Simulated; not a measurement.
A nudged elastic band was laid between two geometries of AlH3O2 (6 atoms, charge 0, multiplicity 1).

Method: RKS PBE0-D4/def2-SVP.

- movable images: 9
- climbing image: yes
- spring: 5.0 eV/Å²
- optimiser: quadratic models (default)
- start path: IDPP
- force threshold: 0.05 eV/Å
- iteration limit: 60
- end points: relaxed

Initial state:

```xyz
6
Properties=species:S:1:pos:R:3
O -1.287 -0.298 -0.747
Al 0.271 0.291 -0.421
O 1.106 0.053 1.037
H -1.881 -0.813 -0.201
H 0.989 1.113 -1.546
H 0.845 -0.410 1.832
```

Final state:

```xyz
6
Properties=species:S:1:pos:R:3
O -1.289 -0.569 -0.122
Al 0.208 0.216 -0.315
O 1.312 0.181 0.972
H -1.990 -0.619 -0.773
H 0.634 0.978 -1.624
H 1.168 -0.251 1.815
```

Problem. Which bonds break or form, and what moves?

Solution. No bond is made or broken. The dihedral H4–O1–Al2–O3 changes from 0 to -180° by way of a nearly straight angle H4–O1–Al2 (up to 179°), not by a turn about the bond.

Problem. What energy profile does the band end with?

Solution. The forces met the threshold. The highest image is number 5 of 0 to 10, 0.067 eV above the first end and 0.086 eV above the last; the last end lies 0.019 eV below the first. A vibrational analysis at the climbing image gives one clearly imaginary mode, 341i cm⁻¹: a first-order saddle point.

```
image  path coordinate (Å)  energy (eV)  angle H4–O1–Al2 (°)
    0                 0.00        0.000                  130
    1                 0.12        0.005                  136
    2                 0.24        0.020                  145
    3                 0.36        0.041                  156
    4                 0.48        0.060                  168
    5                 0.60        0.067                  179
    6                 0.72        0.056                  166
    7                 0.85        0.031                  153
    8                 0.97        0.004                  141
    9                 1.10       -0.014                  132
   10                 1.22       -0.019                  126
```

Problem. What is the geometry of the highest image?

Solution. 
```xyz
6
Properties=species:S:1:pos:R:3
O -1.257 -0.430 -0.408
Al 0.256 0.263 -0.377
O 1.270 0.156 0.981
H -2.118 -0.821 -0.440
H 0.820 1.060 -1.607
H 1.070 -0.291 1.804
```

Problem. What are the harmonic wavenumbers there?

Solution. 341i, 152, 265, 371, 517, 560, 712, 824, 977, 2011, 3991, 4156 cm⁻¹.

The run took 86 s on 1 CPU thread of a shared host.
